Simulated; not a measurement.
A run for the program: R-B3LYP/def2-TZVPPD on CH4 (SMILES C) with ghost functions, monomers drawn apart or pushed together. Files ending in .json are basis or fitting sets from the Basis Set Exchange.

Input:
```yaml
crystal:
  periodic: [false, false, false]
  atoms:
    - {symbol: C, position_ang: [0.19161950, -0.02034643, 0.48587201]}
    - {symbol: H, position_ang: [-0.76427606, -0.21949003, 0.96821516]}
    - {symbol: H, position_ang: [0.06408628, -0.05296463, -0.59477685]}
    - {symbol: H, position_ang: [0.54676391, 0.97079240, 0.76888363]}
    - {symbol: H, position_ang: [0.91561980, -0.78158282, 0.77782672]}
basis:
  gaussian:
    orbitals: def2-TZVPPD.json
    ghost_atoms:
      - {symbol: O, position_ang: [0.97404865, 0.24085986, 4.18334531]}
      - {symbol: Si, position_ang: [-0.59061885, 0.10533019, 4.69449192]}
      - {symbol: H, position_ang: [1.13831852, 0.21146089, 3.23734430]}
      - {symbol: H, position_ang: [-1.43994330, 1.19728500, 4.15653546]}
      - {symbol: H, position_ang: [-0.54503205, 0.18545753, 6.16776015]}
      - {symbol: H, position_ang: [-1.19391530, -1.18557612, 4.27853939]}
hamiltonian:
  xc: {name: B3LYP}
scf: {lower_state_search: off}
```

Q: Give the final energy of this run.

A: -40.5391 hartree.
